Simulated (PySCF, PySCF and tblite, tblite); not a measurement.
# C6H11+: a path driven as a shift of bonds, and NMR exchange

Aim: the barrier and rate of a shift of bonds in C6H11+ (`[CH+]1CCCCC1`), and what it does to NMR lines.

Programs: PySCF 2.14.0 with density-fitted response routines of our own, and tblite 0.8.0. All values are computed, except where a source is named. Atoms count from 0 throughout.

## 1. The starting structure

17 atoms, charge 1, multiplicity 1; geometry from: force field or distance geometry start.

Bonds of the start (Å): C0–C1 1.51, C0–C5 1.48, C0–H6 1.08, C1–C2 1.52, C1–H7 1.08, C1–H8 1.10, C2–C3 1.52, C2–H10 1.10, C2–H9 1.11, C3–C4 1.53, C3–H11 1.11, C3–H12 1.08, C4–C5 1.52, C4–H13 1.10, C4–H14 1.10, C5–H15 1.09, C5–H16 1.10.

## 2. GFN2-xTB relaxation, start minimum

What the job is given:

```
{"job": {"xc": "GFN2-xTB", "basis": "xTB", "kind": "relax"}, "charge": 1, "multiplicity": 1}
C     -0.644500    -1.372500    -0.146600
C     -1.521900    -0.174600     0.113100
C     -0.839800     1.118100    -0.313600
C      0.583800     1.240100     0.192400
C      1.419800     0.030100    -0.232200
C      0.794000    -1.291900     0.199200
H     -1.117200    -2.341600    -0.250400
H     -2.466000    -0.289700    -0.396600
H     -1.734200    -0.143000     1.196700
H     -1.441900     1.974200     0.042200
H     -0.844200     1.174100    -1.414900
H      0.574200     1.293500     1.297600
H      1.035500     2.157200    -0.163400
H      2.438300     0.115500     0.167200
H      1.515700     0.051300    -1.330800
H      1.331200    -2.120800    -0.258900
H      0.910000    -1.408000     1.289100
```

On the command line:

```sh
$ OMP_NUM_THREADS=1 python ens_run.py task.json out
```

This one command runs the whole study; its stages follow in the order run.

Output:

```text
step      E/eV     max force
  0    -488.87206    3.048
  1    -489.08101    1.608
  2    -489.15453    0.849
  3    -489.19036    0.314
  4    -489.19692    0.199
  5    -489.19983    0.173
  6    -489.20471    0.204
  7    -489.20981    0.237
  8    -489.21377    0.137
  9    -489.21610    0.135
 10    -489.21851    0.143
 11    -489.22240    0.214
 12    -489.22828    0.266
 13    -489.23530    0.243
 14    -489.24258    0.266
 15    -489.25084    0.338
 16    -489.26052    0.348
 17    -489.27145    0.304
 18    -489.28047    0.266
 19    -489.28662    0.181
 20    -489.29123    0.163
 21    -489.29457    0.193
 22    -489.29653    0.192
 23    -489.29850    0.114
 24    -489.30006    0.085
 25    -489.30210    0.130
 26    -489.30489    0.152
 27    -489.30715    0.127
 28    -489.30852    0.096
 29    -489.30951    0.097
 30    -489.31074    0.100
 31    -489.31221    0.106
 32    -489.31347    0.083
 33    -489.31419    0.047
 34    -489.31458    0.041
 35    -489.31487    0.040
 36    -489.31511    0.051
 37    -489.31530    0.032
 38    -489.31548    0.042
 39    -489.31568    0.029
 40    -489.31592    0.034
 41    -489.31615    0.047
 42    -489.31644    0.055
 43    -489.31671    0.050
 44    -489.31692    0.031
 45    -489.31704    0.023
 46    -489.31710    0.022
 47    -489.31716    0.020
 48    -489.31720    0.018
 49    -489.31723    0.013
 50    -489.31725    0.013
 51    -489.31728    0.011
 52    -489.31730    0.010
 53    -489.31731    0.006
 54    -489.31732    0.007
 55    -489.31733    0.006
 56    -489.31733    0.005
 57    -489.31734    0.005
 58    -489.31734    0.003
 59    -489.31734    0.005
 60    -489.31735    0.005
 61    -489.31735    0.002
```

Relaxing gained 0.445 eV and moved the atoms by 0.28 Å on average (rms).

## 3. Relaxed scan, to the middle

What the job is given:

```
{"job": {"xc": "GFN2-xTB", "basis": "xTB", "coordinate": [["d", [9, 2], 1], ["d", [9, 0], -1]], "kind": "drive"}, "charge": 1, "multiplicity": 1}
C     -0.632622    -1.303075     0.201797
C     -1.494565    -0.173266     0.029158
C     -0.827298     1.146895    -0.335661
C      0.577694     1.224083     0.252739
C      1.427460     0.065325    -0.258469
C      0.795468    -1.271494     0.108218
H     -1.096773    -2.252893     0.450931
H     -2.300731    -0.437738    -0.674493
H     -2.076036    -0.087190     0.965712
H     -1.435311     1.977750     0.020673
H     -0.767532     1.237322    -1.421803
H      0.521846     1.185266     1.342193
H      1.040626     2.169513    -0.023284
H      2.434760     0.121572     0.152712
H      1.520685     0.139070    -1.343484
H      1.132474    -2.084660    -0.555170
H      1.172858    -1.644448     1.078321
```

Output:

```text
point  coordinate     E/eV
  0     -2.164     -489.27517
  1     -1.996     -489.22854
  2     -1.842     -489.20368
  3     -1.687     -489.18784
  4     -1.532     -489.17277
  5     -1.375     -489.16995
  6     -1.220     -489.17648
  7     -1.070     -489.18616
  8     -0.921     -489.18145
  9     -0.773     -489.16520
 10     -0.623     -489.13530
 11     -0.466     -489.10640
 12     -0.305     -489.09699
 13     -0.150     -489.10549
 14     -0.000     -489.11159
```

The highest point is number 12, 4.1 kcal/mol above the first.

## 4. Relaxed scan, from the middle, back

What the job is given:

```
{"job": {"xc": "GFN2-xTB", "basis": "xTB", "coordinate": [["d", [9, 2], 1], ["d", [9, 0], -1]], "kind": "drive"}, "charge": 1, "multiplicity": 1}
C     -0.799464    -0.806361     0.521034
C     -1.375219    -0.173112    -0.708283
C     -0.828927     0.925379     0.150168
C      0.619381     1.266881    -0.089038
C      1.361507    -0.053574    -0.357665
C      0.660679    -1.168225     0.437156
H     -1.463039    -1.405188     1.139693
H     -0.871296    -0.360934    -1.645617
H     -2.452645    -0.214497    -0.813910
H     -0.790199     0.248728     1.216398
H     -1.511344     1.705430     0.478361
H      1.037172     1.788540     0.773697
H      0.706616     1.934705    -0.947099
H      2.407633     0.026398    -0.071942
H      1.341530    -0.285407    -1.420950
H      0.775226    -2.128015    -0.067897
H      1.086763    -1.271798     1.436232
```

Output:

```text
point  coordinate     E/eV
  0     -0.153     -489.10552
  1     -0.312     -489.09738
  2     -0.477     -489.10874
  3     -0.636     -489.13913
  4     -0.788     -489.16737
  5     -0.941     -489.18257
  6     -1.092     -489.18386
  7     -1.247     -489.17485
```

The highest point is number 1, 0.2 kcal/mol above the first.

## 5. Relaxed scan, from the middle, on

job is that of step 4.

Output:

```text
point  coordinate     E/eV
  0      0.152     -489.10554
  1      0.311     -489.09731
  2      0.476     -489.10867
  3      0.636     -489.13916
  4      0.788     -489.16741
  5      0.941     -489.18265
  6      1.093     -489.18380
  7      1.247     -489.17479
```

The highest point is number 1, 0.2 kcal/mol above the first.

## 6. Nudged elastic band, leg 1

What the job is given:

```
{"job": {"xc": "GFN2-xTB", "basis": "xTB", "kind": "neb"}, "charge": 1, "multiplicity": 1}
C     -0.761452    -1.077586     0.342997
C     -1.383331    -0.234602    -0.623985
C     -0.844425     0.950767     0.285555
C      0.620605     1.233665    -0.016930
C      1.354528    -0.073752    -0.372304
C      0.683389    -1.215411     0.393472
H     -1.366752    -1.547361     1.111025
H     -0.932266    -0.157723    -1.607060
H     -2.466185    -0.275004    -0.675092
H     -1.007318     0.780672     1.357906
H     -1.504702     1.785980     0.037298
H      1.087802     1.697555     0.851372
H      0.706821     1.927893    -0.852651
H      2.408827    -0.011504    -0.111414
H      1.299707    -0.252607    -1.445605
H      0.938652    -2.173596    -0.080352
H      1.038962    -1.301080     1.424518
```

Output:

```text
image   E - E0 / eV
  0       0.0000
  1       0.0065
  2       0.0629
  3       0.0756
  4       0.0654
  5       0.0067
  6      -0.0000
```

The highest point is number 3, 1.7 kcal/mol above the first.

## 7. Saddle search, leg 1

What the job is given:

```
{"job": {"xc": "GFN2-xTB", "basis": "xTB", "kind": "saddle"}, "charge": 1, "multiplicity": 1}
C     -0.794664    -0.807378     0.515790
C     -1.367063    -0.175683    -0.715825
C     -0.824928     0.923361     0.145113
C      0.623712     1.266196    -0.087323
C      1.369124    -0.053385    -0.352792
C      0.666010    -1.169563     0.436969
H     -1.455478    -1.410828     1.132442
H     -0.859145    -0.363207    -1.650961
H     -2.443770    -0.220462    -0.824582
H     -0.788988     0.246246     1.213064
H     -1.511564     1.700514     0.470371
H      1.035116     1.790573     0.776161
H      0.713605     1.933261    -0.945255
H      2.414249     0.029829    -0.064453
H      1.354947    -0.284829    -1.416885
H      0.784545    -2.127682    -0.070759
H      1.084291    -1.276964     1.438923
```

Output:

```text
step      E/eV     max force
  0    -489.11153   0.0265
  1    -489.10389   0.2414
  2    -489.10993   0.1105
  3    -489.11195   0.0131
  4    -489.11119   0.0354
  5    -489.11177   0.0199
  6    -489.11142   0.0254
  7    -489.11096   0.0314
  8    -489.11051   0.0355
  9    -489.11006   0.0378
 10    -489.11015   0.0378
 11    -489.10957   0.0382
 12    -489.10968   0.0433
 13    -489.10935   0.0501
 14    -489.10862   0.0574
 15    -489.10818   0.0585
 16    -489.10821   0.0599
 17    -489.10744   0.0656
 18    -489.10644   0.0737
 19    -489.10537   0.0796
 20    -489.10414   0.0867
 21    -489.10285   0.0928
 22    -489.10141   0.1003
 23    -489.09989   0.1070
 24    -489.09829   0.1146
 25    -489.09659   0.1214
 26    -489.09475   0.1281
 27    -489.09280   0.1358
 28    -489.09076   0.1425
 29    -489.08893   0.1484
 30    -489.08748   0.1537
 31    -489.08518   0.1596
 32    -489.08365   0.1651
 33    -489.08313   0.1668
 34    -489.08243   0.1687
 35    -489.08414   0.1624
 36    -489.08927   0.1458
 37    -489.09580   0.1245
 38    -489.10184   0.0970
 39    -489.10772   0.0651
 40    -489.10018   0.2319
 41    -489.10631   0.0732
 42    -489.10658   0.0702
 43    -489.10303   0.0940
 44    -489.09886   0.1085
 45    -489.09356   0.1344
 46    -489.08739   0.1540
 47    -489.08374   0.1618
 48    -489.07616   0.1909
 49    -489.07474   0.1879
 50    -489.07242   0.2021
 51    -489.07340   0.1884
 52    -489.05623   0.2763
 53    -489.04473   0.2768
 54    -489.02817   0.2660
 55    -489.02498   0.3217
 56    -489.00071   0.3472
 57    -488.95596   0.4188
 58    -488.94928   0.4160
 59    -488.89234   1.2132
 60    -488.97410   0.3586
 61    -489.01450   0.2829
 62    -489.05822   0.2296
 63    -489.08495   0.4746
 64    -489.07941   0.2072
 65    -489.09249   0.1243
 66    -489.09797   0.0223
 67    -489.09803   0.0024
lowest wavenumbers (cm-1): -415.0 218.6 319.7 401.0 522.9 560.3
```

Point group C1; 1 imaginary mode, 415i cm⁻¹, carried by H9, C2, H6, C0. It was not shown to link both ends.

## 8. Saddle search, leg 1

What the job is given:

```
{"job": {"xc": "GFN2-xTB", "basis": "xTB", "kind": "saddle"}, "charge": 1, "multiplicity": 1}
C     -0.792981    -0.757365     0.568484
C     -1.368848    -0.154565    -0.711840
C     -0.821344     0.956450     0.072610
C      0.625527     1.272217    -0.103735
C      1.367927    -0.049101    -0.362130
C      0.664056    -1.156715     0.439437
H     -1.479112    -1.432745     1.076442
H     -0.859076    -0.426245    -1.624565
H     -2.445376    -0.204710    -0.818375
H     -0.794565     0.144425     1.302197
H     -1.487945     1.704220     0.488441
H      1.018051     1.791296     0.772182
H      0.744685     1.946267    -0.954816
H      2.412614     0.037367    -0.074149
H      1.351015    -0.286881    -1.424175
H      0.755159    -2.113330    -0.073700
H      1.110213    -1.270585     1.427691
```

Output:

```text
step      E/eV     max force
  0    -489.09731   0.0289
  1    -489.09803   0.0072
  2    -489.09803   0.0000
lowest wavenumbers (cm-1): -414.8 218.0 319.7 400.8 522.9 560.4
```

Point group C1; 1 imaginary mode, 415i cm⁻¹, carried by H9, C2, H6, C0. It was not shown to link both ends.

## 9. DFT refinement, start: PBE0-D3(BJ)/def2-SVP

What the job is given:

```
{"job": {"xc": "PBE0", "basis": "def2-SVP", "kind": "refine"}, "charge": 1, "multiplicity": 1}
C     -0.761452    -1.077586     0.342997
C     -1.383331    -0.234602    -0.623985
C     -0.844425     0.950767     0.285555
C      0.620605     1.233665    -0.016930
C      1.354528    -0.073752    -0.372304
C      0.683389    -1.215411     0.393472
H     -1.366752    -1.547361     1.111025
H     -0.932266    -0.157723    -1.607060
H     -2.466185    -0.275004    -0.675092
H     -1.007318     0.780672     1.357906
H     -1.504702     1.785980     0.037298
H      1.087802     1.697555     0.851372
H      0.706821     1.927893    -0.852651
H      2.408827    -0.011504    -0.111414
H      1.299707    -0.252607    -1.445605
H      0.938652    -2.173596    -0.080352
H      1.038962    -1.301080     1.424518
```

Output:

```text
step      E/eV     max force
  0     -6381.25597   0.7583
  1     -6381.32188   0.2710
  2     -6381.32757   0.1321
  3     -6381.32793   0.0874
  4     -6381.32820   0.0335
  5     -6381.32819   0.0229
  6     -6381.32823   0.0024
```

It took 68 s on 1 thread of Arm Neoverse V2, shared host; peak memory 0.63 GiB.

Gain 0.072 eV; displacement 0.06 Å root mean square.

**DFT refinement, saddle of leg 1: PBE0-D3(BJ)/def2-SVP**

What the job is given:

```
{"job": {"xc": "PBE0", "basis": "def2-SVP", "kind": "refine"}, "charge": 1, "multiplicity": 1}
C     -0.793311    -0.755380     0.572868
C     -1.369364    -0.158770    -0.711755
C     -0.822864     0.957664     0.064692
C      0.623068     1.275797    -0.107334
C      1.373599    -0.043964    -0.352945
C      0.662974    -1.157750     0.436473
H     -1.476917    -1.433763     1.082080
H     -0.858759    -0.442673    -1.621048
H     -2.446567    -0.208599    -0.815223
H     -0.797553     0.144574     1.306593
H     -1.490932     1.705716     0.478364
H      1.011259     1.805118     0.764560
H      0.740045     1.942014    -0.965287
H      2.413248     0.046725    -0.047081
H      1.375970    -0.279993    -1.415622
H      0.745062    -2.107792    -0.091348
H      1.111042    -1.288926     1.422012
```

Output:

```text
step      E/eV     max force
  0     -6381.14450   1.2111
  1     -6381.23956   0.3883
  2     -6381.25140   0.1049
  3     -6381.25156   0.0465
  4     -6381.25143   0.0451
  5     -6381.25126   0.0499
  6     -6381.25126   0.0343
  7     -6381.25132   0.0120
```

Run time: 79 s. Hardware: 1 thread of Arm Neoverse V2, shared host; peak memory 0.63 GiB.

The energy fell by 0.107 eV, and the atoms moved 0.05 Å (root mean square).

## 10. Shieldings, start: PBE0/pcSseg-1

What the job is given:

```
{"job": {"kind": "nmr", "xc": "PBE0", "basis": "pcSseg-1", "pop": false}, "charge": 1, "multiplicity": 1}
C     -0.774817    -1.025657     0.340754
C     -1.395798    -0.262800    -0.670481
C     -0.813360     0.916853     0.302479
C      0.633436     1.242395    -0.035284
C      1.375191    -0.066815    -0.362972
C      0.688350    -1.209407     0.388702
H     -1.400960    -1.442778     1.141360
H     -0.900079    -0.149359    -1.639812
H     -2.488317    -0.267966    -0.713843
H     -0.941342     0.712424     1.387426
H     -1.574860     1.697212     0.133470
H      1.090090     1.754326     0.823987
H      0.680227     1.938213    -0.885296
H      2.439138    -0.016300    -0.096734
H      1.344305    -0.259653    -1.445489
H      0.894407    -2.191593    -0.084189
H      1.017255    -1.312789     1.434673
```

Output:

```text
coarse grid: 13336 points
cycle   1  E = -234.5615417294  dE =  9.206e-01  |g| = 3.200e-01  |ddm| = 3.476e+00
cycle   2  E = -234.5533115516  dE =  8.230e-03  |g| = 3.762e-01  |ddm| = 7.477e-01
cycle   3  E = -234.5888038314  dE = -3.549e-02  |g| = 4.497e-02  |ddm| = 3.609e-01
cycle   4  E = -234.5892038962  dE = -4.001e-04  |g| = 2.064e-02  |ddm| = 4.864e-02
cycle   5  E = -234.5893051698  dE = -1.013e-04  |g| = 6.032e-03  |ddm| = 2.038e-02
cycle   6  E = -234.5893142059  dE = -9.036e-06  |g| = 8.842e-04  |ddm| = 5.491e-03
final grid: 126344 points
cycle   7  E = -234.6277192875  dE = -5.172e-05  |g| = 7.536e-03  |ddm| = 4.049e-02
cycle   8  E = -234.6277132382  dE =  6.049e-06  |g| = 9.163e-03  |ddm| = 1.332e-02
cycle   9  E = -234.6277342260  dE = -2.099e-05  |g| = 5.016e-04  |ddm| = 7.486e-03
cycle  10  E = -234.6277342764  dE = -5.043e-08  |g| = 1.610e-04  |ddm| = 6.534e-04
cycle  11  E = -234.6277342816  dE = -5.202e-09  |g| = 7.713e-05  |ddm| = 1.882e-04
cycle  12  E = -234.6277342832  dE = -1.533e-09  |g| = 1.210e-05  |ddm| = 7.324e-05
cycle  13  E = -234.6277342832  dE = -3.445e-11  |g| = 2.724e-06  |ddm| = 1.072e-05
converged SCF energy = -234.6277342832

GIAO shielding tensors (ppm)
atom      isotropic    diamagn.    paramagn.     s11        s22        s33       span
  0 C      -22.824     258.126    -280.951   -170.539    -56.567    158.634    329.172
  1 C      118.865     254.636    -135.771     79.509    104.474    172.613     93.103
  2 C      166.797     257.431     -90.634     90.286    167.193    242.912    152.627
  3 C      167.769     246.498     -78.729    150.052    172.311    180.943     30.891
  4 C      154.157     249.569     -95.412    114.925    166.646    180.902     65.977
  5 C      146.672     249.173    -102.501    124.301    152.422    163.293     38.992
  6 H       22.005      29.788      -7.784     18.117     23.332     24.565      6.447
  7 H       26.802      30.229      -3.427     22.182     26.371     31.852      9.670
  8 H       27.308      28.940      -1.632     22.942     24.064     34.920     11.978
  9 H       29.415      31.414      -1.999     23.710     26.877     37.658     13.948
 10 H       27.706      28.396      -0.690     21.001     24.550     37.566     16.565
 11 H       29.605      28.906       0.699     23.980     26.544     38.290     14.310
 12 H       29.340      28.860       0.480     24.308     26.622     37.089     12.780
 13 H       28.524      28.147       0.377     23.154     25.857     36.560     13.406
 14 H       28.759      30.069      -1.310     24.701     26.174     35.402     10.702
 15 H       28.175      27.015       1.160     23.602     25.086     35.837     12.234
 16 H       28.156      28.987      -0.831     23.554     25.950     34.965     11.411
```

It took 14 s on 1 thread of Arm Neoverse V2, shared host; peak memory 0.74 GiB.

Key values: HOMO -14.03 eV, LUMO -7.10 eV.

(Continued in part 2 of 2.)
